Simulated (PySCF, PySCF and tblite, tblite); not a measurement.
# C3H4O2: conformers and averaged spectra

Aim: find the conformers of C3H4O2 (`C=COC=O`), weigh them, and average their properties.

Computed with tblite 0.8.0 (tight binding) and PySCF 2.14.0 (DFT, with response routines of our own); each step states its level. Atoms count from 0 throughout.

## 1. The molecule as given

9 atoms, charge 0, multiplicity 1; geometry from: MMFF94s geometry.

Bonds of the start (Å): C0–C1 1.32, C0–H5 1.09, C0–H6 1.09, C1–H7 1.08, C1–O2 1.41, C3–H8 1.10, C3–O4 1.23, O2–C3 1.35.

## 2. GFN2-xTB relaxation, conformer 1

What the job is given:

```
{"job": {"xc": "GFN2-xTB", "basis": "xTB", "kind": "relax"}, "charge": 0, "multiplicity": 1}
C     -1.725600     0.352600    -0.459200
C     -0.514600    -0.167400    -0.520900
O      0.623900     0.561600    -0.138100
C      1.810800    -0.079800    -0.248600
O      2.018900    -1.234300    -0.603000
H     -2.607000    -0.227900    -0.750900
H     -1.891800     1.378800    -0.129200
H     -0.310500    -1.181500    -0.834000
H      2.609500     0.603900     0.081500
```

Command:

```sh
$ OMP_NUM_THREADS=1 python ens_run.py task.json out
```

This one command runs the whole study; its stages follow in the order run.

What it wrote:

```text
step      E/eV     max force
  0    -450.41456    2.598
  1    -450.44907    2.817
  2    -450.49159    0.289
  3    -450.49535    0.219
  4    -450.49858    0.224
  5    -450.50002    0.151
  6    -450.50136    0.093
  7    -450.50200    0.081
  8    -450.50227    0.073
  9    -450.50261    0.061
 10    -450.50285    0.046
 11    -450.50306    0.043
 12    -450.50323    0.047
 13    -450.50341    0.046
 14    -450.50360    0.039
 15    -450.50360    0.039
 16    -450.50368    0.035
 17    -450.50381    0.034
 18    -450.50386    0.024
 19    -450.50392    0.034
 20    -450.50396    0.035
 21    -450.50399    0.023
 22    -450.50403    0.024
 23    -450.50410    0.027
 24    -450.50414    0.023
 25    -450.50417    0.016
 26    -450.50420    0.016
 27    -450.50423    0.017
 28    -450.50425    0.015
 29    -450.50426    0.013
 30    -450.50426    0.008
 31    -450.50427    0.005
 32    -450.50427    0.002
```

The energy fell by 0.090 eV, and the atoms moved 0.04 Å (root mean square).

GFN2-xTB relaxation, conformer 2:

What the job is given:

```
{"job": {"xc": "GFN2-xTB", "basis": "xTB", "kind": "relax"}, "charge": 0, "multiplicity": 1}
C     -1.331700    -0.200200     0.419700
C     -0.564500    -0.501500    -0.629000
O      0.801400    -0.197000    -0.828700
C      1.561500     0.524200     0.034900
O      1.257700     0.995600     1.130800
H     -2.382700    -0.516500     0.434100
H     -0.991800     0.372300     1.272800
H     -0.911200    -1.068900    -1.467200
H      2.575000     0.598000    -0.392500
```

What it wrote:

```text
step      E/eV     max force
  0    -450.33484    2.963
  1    -450.38219    3.371
  2    -450.44381    0.382
  3    -450.45034    0.229
  4    -450.45538    0.245
  5    -450.45757    0.165
  6    -450.45999    0.142
  7    -450.46113    0.073
  8    -450.46147    0.057
  9    -450.46172    0.054
 10    -450.46192    0.046
 11    -450.46215    0.052
 12    -450.46237    0.052
 13    -450.46260    0.046
 14    -450.46279    0.045
 15    -450.46289    0.030
 16    -450.46289    0.030
 17    -450.46292    0.028
 18    -450.46297    0.025
 19    -450.46300    0.021
 20    -450.46302    0.019
 21    -450.46304    0.019
 22    -450.46306    0.017
 23    -450.46307    0.013
 24    -450.46309    0.011
 25    -450.46310    0.007
 26    -450.46310    0.008
 27    -450.46310    0.006
 28    -450.46311    0.005
 29    -450.46311    0.006
 30    -450.46311    0.006
 31    -450.46311    0.004
 32    -450.46311    0.003
```

The energy fell by 0.128 eV, and the atoms moved 0.04 Å (root mean square).

## 3. Shieldings, conformer 1: wB97X-D/pcSseg-1 in chloroform

What the job is given:

```
{"job": {"xc": "wB97X-D", "basis": "pcSseg-1", "solvent": "chloroform", "kind": "nmr", "pop": true}, "charge": 0, "multiplicity": 1}
C     -1.711332     0.358702    -0.458000
C     -0.514017    -0.190998    -0.520016
O      0.614175     0.519965    -0.159837
C      1.795675    -0.082020    -0.239982
O      2.010951    -1.200860    -0.597306
H     -2.584073    -0.199031    -0.739402
H     -1.846345     1.372821    -0.126367
H     -0.321501    -1.205300    -0.845590
H      2.570027     0.632716     0.084071
```

What it wrote:

```text
coarse grid: 7912 points
cycle   1  E = -266.8309773063  dE =  9.646e-01  |g| = 8.984e-01  |ddm| = 2.611e+00
cycle   2  E = -266.7438972926  dE =  8.708e-02  |g| = 1.187e+00  |ddm| = 1.052e+00
cycle   3  E = -266.9823264816  dE = -2.384e-01  |g| = 1.214e-01  |ddm| = 6.156e-01
cycle   4  E = -266.9844195756  dE = -2.093e-03  |g| = 5.693e-02  |ddm| = 8.319e-02
cycle   5  E = -266.9849639774  dE = -5.444e-04  |g| = 8.491e-03  |ddm| = 3.156e-02
cycle   6  E = -266.9849806308  dE = -1.665e-05  |g| = 3.878e-03  |ddm| = 9.472e-03
cycle   7  E = -266.9849844211  dE = -3.790e-06  |g| = 8.626e-04  |ddm| = 3.428e-03
final grid: 77528 points
cycle   8  E = -267.0357234377  dE = -8.422e-05  |g| = 2.806e-03  |ddm| = 2.557e-02
cycle   9  E = -267.0357249250  dE = -1.487e-06  |g| = 2.066e-03  |ddm| = 5.120e-03
cycle  10  E = -267.0357257272  dE = -8.021e-07  |g| = 7.972e-04  |ddm| = 1.519e-03
cycle  11  E = -267.0357258404  dE = -1.132e-07  |g| = 3.079e-04  |ddm| = 7.804e-04
cycle  12  E = -267.0357258596  dE = -1.920e-08  |g| = 6.416e-05  |ddm| = 2.047e-04
cycle  13  E = -267.0357258607  dE = -1.142e-09  |g| = 2.133e-05  |ddm| = 8.013e-05
cycle  14  E = -267.0357258609  dE = -1.704e-10  |g| = 7.415e-06  |ddm| = 3.473e-05
converged SCF energy = -267.0357258609

GIAO shielding tensors (ppm)
atom      isotropic    diamagn.    paramagn.     s11        s22        s33       span
  0 C       81.072     254.733    -173.661    -26.578    100.726    169.069    195.648
  1 C       38.765     255.801    -217.036    -80.086     70.125    126.256    206.342
  2 O       83.876     400.238    -316.362    -87.557    116.746    222.439    309.997
  3 C       21.383     245.942    -224.558    -83.721     71.561     76.310    160.030
  4 O      -83.590     402.171    -485.761   -366.297   -203.567    319.094    685.391
  5 H       26.571      29.355      -2.784     24.898     25.503     29.314      4.416
  6 H       26.396      30.669      -4.273     23.876     25.048     30.265      6.388
  7 H       23.781      32.163      -8.383     20.481     22.490     28.371      7.889
  8 H       23.679      26.554      -2.875     19.151     24.200     27.687      8.536
```

It took 15 s on 1 thread of Arm Neoverse N1, shared host; peak memory 0.49 GiB.

In short: HOMO -9.48 eV, LUMO 1.29 eV; dipole 2.05 D.

Orbitals, density, ELF and potential are computed afterwards from the orbital file.

Frontier orbitals at wB97X-D/pcSseg-1, with the share of their density that lies nearest to each atom:

```tsv
orbital	energy (eV)	lies on
HOMO	-9.48	C0 36 %; C1 27 %; O2 17 %
LUMO	1.29	C3 29 %; O4 18 %; C0, C1 about 15 % each
```

ELF in a plane through or near 9 of the atoms.

Ten even steps from ' ' (0.00) to '@' (1.00):
```
                                                        
                                                        
                                                        
                                                        
            --==..    ..::..      ==##%%**::            
        ::%%@@@@**    ==****::    @@@@@@@@%%..          
        %%@@@@@@@@....##@@%%==  ..@@@@@@@@@@::          
        %%@@@@@@@@==--##**%%==  ..##@@@@@@**            
        ==%%@@@@@@++++**++++++::==**##%%**--            
            ==**::**--%%**%%**--%%::@@::##**==..        
            ::==++::----==++::##**##::##@@@@@@%%        
        --++##%%++##++  ..**##======++@@@@@@@@@@..      
        ++##%%%%++####..::%%@@@@++..::@@@@@@@@%%        
        ==**%%%%##@@%%..--@@@@@@##    ++@@@@%%--        
        ..--**##%%%%##..::%%@@@@##      ::::            
            ::--====--    ==@@%%::                      
                            ..                          
                                                        
                                                        
                                                        
```
The map spans 10.3 Å across and 7.8 Å up, centred on the molecule. Atoms in the plane (x, y in Å): C0 (1.7, 0.2), C1 (0.5, -0.3), O2 (-0.6, 0.6), C3 (-1.8, 0.1), O4 (-2.1, -1.0), H5 (2.6, -0.5), H6 (2.0, 1.2), H7 (0.2, -1.3), H8 (-2.5, 1.0).

log10 of the density (e/Å³) in the same plane.

Ten even steps from ' ' (-4.0) to '@' (2.4):
```
                                                        
                                                        
                                  ........              
            ........................::::....            
        ..::::::::::::------::::::--------::....        
      ..::--======----========----========--::..        
      ::--==++++++====++**++++====++****++==--::..      
    ..::--==******++++**####++++++******++==--::..      
      ::--==++********##%%##**++++******++==----..      
      ::--==++**##%%**######********@@****++==--::      
      ::--==++********++****##%%************==--::..    
      ::====****##****++++********++++******==--::..    
      ::====**##@@##**++++******++++++++++++==--::      
      ::--==****##**++==++++****++==========--::..      
      ..--==++++++++++======++++==--------::::..        
        ::----========------------::..........          
          ..::::::::::::::::::::....                    
            ......................                      
                                                        
                                                        
```
The map spans 10.3 Å across and 7.8 Å up, centred on the molecule. Atoms in the plane (x, y in Å): C0 (1.7, 0.2), C1 (0.5, -0.3), O2 (-0.6, 0.6), C3 (-1.8, 0.1), O4 (-2.1, -1.0), H5 (2.6, -0.5), H6 (2.0, 1.2), H7 (0.2, -1.3), H8 (-2.5, 1.0).

On the surface of density 0.002 e/bohr³ the electrostatic potential runs from -1.67 V near O4 to 1.45 V near H8.

## 4. Single-point energy, conformer 1: CAM-B3LYP/def2-TZVP in chloroform

The job, as its differences from that of step 3:

```diff
@@ -1,2 +1,2 @@
-{"job": {"xc": "wB97X-D", "basis": "pcSseg-1", "solvent": "chloroform", "kind": "nmr", "pop": true}, "charge": 0, "multiplicity": 1}
+{"job": {"xc": "CAM-B3LYP", "basis": "def2-TZVP", "solvent": "chloroform", "kind": "sp"}, "charge": 0, "multiplicity": 1}
 C     -1.711332     0.358702    -0.458000
```

What it wrote:

```text
coarse grid: 7912 points
cycle   1  E = -266.9986884302  dE =  9.422e-01  |g| = 9.124e-01  |ddm| = 2.301e+00
cycle   2  E = -266.8435509262  dE =  1.551e-01  |g| = 1.345e+00  |ddm| = 1.160e+00
cycle   3  E = -267.1481447040  dE = -3.046e-01  |g| = 1.476e-01  |ddm| = 7.490e-01
cycle   4  E = -267.1511833308  dE = -3.039e-03  |g| = 6.759e-02  |ddm| = 9.801e-02
cycle   5  E = -267.1519106117  dE = -7.273e-04  |g| = 9.720e-03  |ddm| = 3.558e-02
cycle   6  E = -267.1519291462  dE = -1.853e-05  |g| = 4.444e-03  |ddm| = 8.657e-03
cycle   7  E = -267.1519336746  dE = -4.528e-06  |g| = 1.067e-03  |ddm| = 3.224e-03
final grid: 77528 points
cycle   8  E = -267.1499789573  dE = -3.115e-05  |g| = 3.359e-03  |ddm| = 4.313e-02
cycle   9  E = -267.1499789207  dE =  3.652e-08  |g| = 3.491e-03  |ddm| = 4.310e-03
cycle  10  E = -267.1499811777  dE = -2.257e-06  |g| = 5.289e-04  |ddm| = 1.830e-03
cycle  11  E = -267.1499812221  dE = -4.431e-08  |g| = 1.821e-04  |ddm| = 3.791e-04
cycle  12  E = -267.1499812280  dE = -5.988e-09  |g| = 7.954e-05  |ddm| = 1.653e-04
cycle  13  E = -267.1499812293  dE = -1.235e-09  |g| = 2.298e-05  |ddm| = 5.122e-05
cycle  14  E = -267.1499812294  dE = -1.279e-10  |g| = 6.742e-06  |ddm| = 2.612e-05
converged SCF energy = -267.1499812294
```

Run time: 10 s. Hardware: 1 thread of Arm Neoverse N1, shared host; peak memory 0.75 GiB.

In short: HOMO -8.93 eV, LUMO 0.55 eV; dipole 2.13 D.

## 5. Shieldings, conformer 2: wB97X-D/pcSseg-1 in chloroform

What the job is given:

```
{"job": {"xc": "wB97X-D", "basis": "pcSseg-1", "solvent": "chloroform", "kind": "nmr", "pop": false}, "charge": 0, "multiplicity": 1}
C     -1.311347    -0.187224     0.418561
C     -0.544313    -0.495369    -0.610393
O      0.787001    -0.184924    -0.813611
C      1.525384     0.505150     0.044429
O      1.211862     0.969186     1.098855
H     -2.337698    -0.506386     0.425503
H     -0.958672     0.374511     1.263531
H     -0.897049    -1.060844    -1.462564
H      2.538393     0.591893    -0.389491
```

What it wrote:

```text
coarse grid: 7912 points
cycle   1  E = -266.8283155184  dE =  9.654e-01  |g| = 8.891e-01  |ddm| = 2.590e+00
cycle   2  E = -266.7428965155  dE =  8.542e-02  |g| = 1.177e+00  |ddm| = 1.016e+00
cycle   3  E = -266.9773869711  dE = -2.345e-01  |g| = 1.231e-01  |ddm| = 5.999e-01
cycle   4  E = -266.9795491396  dE = -2.162e-03  |g| = 5.572e-02  |ddm| = 8.529e-02
cycle   5  E = -266.9800733466  dE = -5.242e-04  |g| = 9.621e-03  |ddm| = 3.250e-02
cycle   6  E = -266.9800935728  dE = -2.023e-05  |g| = 4.431e-03  |ddm| = 9.959e-03
cycle   7  E = -266.9800985311  dE = -4.958e-06  |g| = 7.921e-04  |ddm| = 3.975e-03
final grid: 77528 points
cycle   8  E = -267.0314352897  dE = -9.948e-05  |g| = 3.360e-03  |ddm| = 2.483e-02
cycle   9  E = -267.0314369798  dE = -1.690e-06  |g| = 2.548e-03  |ddm| = 4.996e-03
cycle  10  E = -267.0314380804  dE = -1.101e-06  |g| = 7.145e-04  |ddm| = 1.430e-03
cycle  11  E = -267.0314381750  dE = -9.453e-08  |g| = 2.436e-04  |ddm| = 7.545e-04
cycle  12  E = -267.0314381873  dE = -1.236e-08  |g| = 8.272e-05  |ddm| = 1.982e-04
cycle  13  E = -267.0314381888  dE = -1.422e-09  |g| = 3.157e-05  |ddm| = 8.343e-05
cycle  14  E = -267.0314381891  dE = -2.931e-10  |g| = 9.083e-06  |ddm| = 3.871e-05
converged SCF energy = -267.0314381891

GIAO shielding tensors (ppm)
atom      isotropic    diamagn.    paramagn.     s11        s22        s33       span
  0 C       75.356     258.149    -182.793    -33.955     93.730    166.295    200.250
  1 C       34.068     251.855    -217.787    -75.685     76.546    101.341    177.026
  2 O       95.804     399.821    -304.017   -101.989    132.273    257.127    359.116
  3 C       19.097     246.514    -227.417    -84.703     69.469     72.524    157.227
  4 O     -107.828     403.455    -511.283   -413.988   -200.227    290.731    704.719
  5 H       26.456      29.954      -3.498     24.883     25.880     28.605      3.722
  6 H       25.128      32.413      -7.285     21.468     24.639     29.277      7.809
  7 H       25.121      29.923      -4.802     21.839     25.641     27.884      6.045
  8 H       23.516      26.313      -2.798     18.742     23.988     27.817      9.075
```

Run time: 9.7 s. Hardware: 1 thread of Arm Neoverse N1, shared host; peak memory 0.52 GiB.

This run: HOMO -9.56 eV, LUMO 1.29 eV; dipole 2.18 D.

## 6. Single-point energy, conformer 2: CAM-B3LYP/def2-TZVP in chloroform

The job, as its differences from that of step 5:

```diff
@@ -1,2 +1,2 @@
-{"job": {"xc": "wB97X-D", "basis": "pcSseg-1", "solvent": "chloroform", "kind": "nmr", "pop": false}, "charge": 0, "multiplicity": 1}
+{"job": {"xc": "CAM-B3LYP", "basis": "def2-TZVP", "solvent": "chloroform", "kind": "sp"}, "charge": 0, "multiplicity": 1}
 C     -1.311347    -0.187224     0.418561
```

What it wrote:

```text
coarse grid: 7912 points
cycle   1  E = -266.9949557181  dE =  9.442e-01  |g| = 9.049e-01  |ddm| = 2.286e+00
cycle   2  E = -266.8427520479  dE =  1.522e-01  |g| = 1.333e+00  |ddm| = 1.111e+00
cycle   3  E = -267.1424724236  dE = -2.997e-01  |g| = 1.500e-01  |ddm| = 7.173e-01
cycle   4  E = -267.1456284940  dE = -3.156e-03  |g| = 6.567e-02  |ddm| = 9.856e-02
cycle   5  E = -267.1463104886  dE = -6.820e-04  |g| = 1.112e-02  |ddm| = 3.506e-02
cycle   6  E = -267.1463339097  dE = -2.342e-05  |g| = 5.022e-03  |ddm| = 9.401e-03
cycle   7  E = -267.1463396594  dE = -5.750e-06  |g| = 1.015e-03  |ddm| = 3.663e-03
final grid: 77528 points
cycle   8  E = -267.1448134973  dE = -3.028e-05  |g| = 3.288e-03  |ddm| = 3.536e-02
cycle   9  E = -267.1448134696  dE =  2.775e-08  |g| = 3.423e-03  |ddm| = 3.716e-03
cycle  10  E = -267.1448156166  dE = -2.147e-06  |g| = 5.426e-04  |ddm| = 1.750e-03
cycle  11  E = -267.1448156631  dE = -4.644e-08  |g| = 1.690e-04  |ddm| = 3.539e-04
cycle  12  E = -267.1448156685  dE = -5.411e-09  |g| = 7.098e-05  |ddm| = 1.531e-04
cycle  13  E = -267.1448156694  dE = -9.559e-10  |g| = 2.428e-05  |ddm| = 4.733e-05
converged SCF energy = -267.1448156694
```

Wall time 9.6 s (1 thread of Arm Neoverse N1, shared host); peak memory 0.74 GiB.

This run: HOMO -8.99 eV, LUMO 0.57 eV; dipole 2.26 D.

## 7. Couplings, conformer 1: B3LYP/pcJ-1

What the job is given:

```
{"job": {"xc": "B3LYP", "basis": "pcJ-1", "kind": "j"}, "charge": 0, "multiplicity": 1}
C     -1.711332     0.358702    -0.458000
C     -0.514017    -0.190998    -0.520016
O      0.614175     0.519965    -0.159837
C      1.795675    -0.082020    -0.239982
O      2.010951    -1.200860    -0.597306
H     -2.584073    -0.199031    -0.739402
H     -1.846345     1.372821    -0.126367
H     -0.321501    -1.205300    -0.845590
H      2.570027     0.632716     0.084071
```

What it wrote:

```text
coarse grid: 7912 points
cycle   1  E = -266.9426887410  dE =  8.450e-01  |g| = 9.284e-01  |ddm| = 2.522e+00
cycle   2  E = -266.4815040147  dE =  4.612e-01  |g| = 1.816e+00  |ddm| = 1.581e+00
cycle   3  E = -267.0792288163  dE = -5.977e-01  |g| = 3.263e-01  |ddm| = 1.215e+00
cycle   4  E = -267.0973051484  dE = -1.808e-02  |g| = 1.061e-01  |ddm| = 2.397e-01
cycle   5  E = -267.0990318529  dE = -1.727e-03  |g| = 2.235e-02  |ddm| = 5.421e-02
cycle   6  E = -267.0991344659  dE = -1.026e-04  |g| = 6.388e-03  |ddm| = 1.627e-02
cycle   7  E = -267.0991420659  dE = -7.600e-06  |g| = 2.728e-03  |ddm| = 5.391e-03
final grid: 77528 points
cycle   8  E = -267.1586604641  dE = -1.256e-04  |g| = 8.376e-03  |ddm| = 1.493e-02
cycle   9  E = -267.1586340553  dE =  2.641e-05  |g| = 1.371e-02  |ddm| = 1.278e-02
cycle  10  E = -267.1586731496  dE = -3.909e-05  |g| = 1.546e-03  |ddm| = 8.895e-03
cycle  11  E = -267.1586734965  dE = -3.469e-07  |g| = 8.437e-04  |ddm| = 1.232e-03
cycle  12  E = -267.1586736047  dE = -1.082e-07  |g| = 3.126e-04  |ddm| = 5.532e-04
cycle  13  E = -267.1586736251  dE = -2.044e-08  |g| = 3.766e-05  |ddm| = 2.111e-04
cycle  14  E = -267.1586736254  dE = -2.476e-10  |g| = 1.284e-05  |ddm| = 2.968e-05
converged SCF energy = -267.1586736254

Indirect spin-spin couplings (Hz)
  i      j    bonds     total        FC       PSO       DSO        SD
  0 C    1 C    1     97.382   102.083    -9.220     0.178     4.341
  0 C    2 O    2    -11.022   -11.311     0.941     0.021    -0.673
  0 C    3 C    3      4.937     4.177     0.517    -0.113     0.357
  0 C    4 O    4     -0.657    -0.158    -0.066     0.047    -0.480
  0 C    5 H    1    173.444   171.902     0.557     0.567     0.418
  0 C    6 H    1    163.958   162.387     0.553     0.606     0.412
  0 C    7 H    2      9.211    10.406    -0.658    -0.569     0.032
  1 C    2 O    1     23.075    20.714     2.867    -0.134    -0.372
  1 C    3 C    2     -2.566    -2.316    -0.121    -0.045    -0.084
  1 C    4 O    3     -2.467    -2.990     0.253     0.005     0.266
  1 C    5 H    2      9.975    11.807    -1.298    -0.447    -0.087
  1 C    6 H    2     -8.173    -6.343    -1.292    -0.479    -0.059
  1 C    7 H    1    196.928   195.648    -0.285     1.025     0.540
  1 C    8 H    3      5.912     5.973     0.521    -0.654     0.071
  2 O    3 C    1     37.691    30.807     6.864    -0.149     0.170
  2 O    4 O    2     -7.292     0.043    -8.361    -0.039     1.065
  2 O    5 H    3    -11.648   -11.771    -0.064     0.286    -0.099
  2 O    6 H    3     -3.648    -3.992     0.331    -0.041     0.054
  2 O    7 H    2     -1.759    -1.887    -0.169     0.173     0.124
  2 O    8 H    2    -46.763   -47.587     0.685     0.098     0.041
  3 C    4 O    1     27.208    16.327    13.697    -0.078    -2.737
  3 C    5 H    4      0.543     0.538     0.392    -0.390     0.003
  3 C    6 H    4     -0.463    -0.561     0.391    -0.347     0.054
  3 C    7 H    3      4.031     4.549    -0.474     0.025    -0.069
  3 C    8 H    1    234.883   233.958    -0.753     1.231     0.446
  4 O    7 H    4      0.413     0.094     0.401    -0.193     0.111
  4 O    8 H    2     -9.714   -10.867     1.123     0.439    -0.409
  5 H    6 H    2     -2.663    -3.081     4.017    -3.750     0.151
  5 H    7 H    3      7.751     8.189     0.362    -0.704    -0.097
  5 H    8 H    5      1.785     1.846     1.448    -1.550     0.041
  6 H    7 H    3     15.357    15.541     2.858    -3.318     0.276
  6 H    8 H    5      0.942     1.050     0.908    -0.994    -0.022
  7 H    8 H    4     -1.067    -0.861     2.122    -2.344     0.016
```

Run time: 32 s. Hardware: 1 thread of Arm Neoverse N1, shared host; peak memory 0.77 GiB.

This run: HOMO -7.46 eV, LUMO -0.87 eV; dipole 1.75 D.

(Part 1 of 2 ends here.)
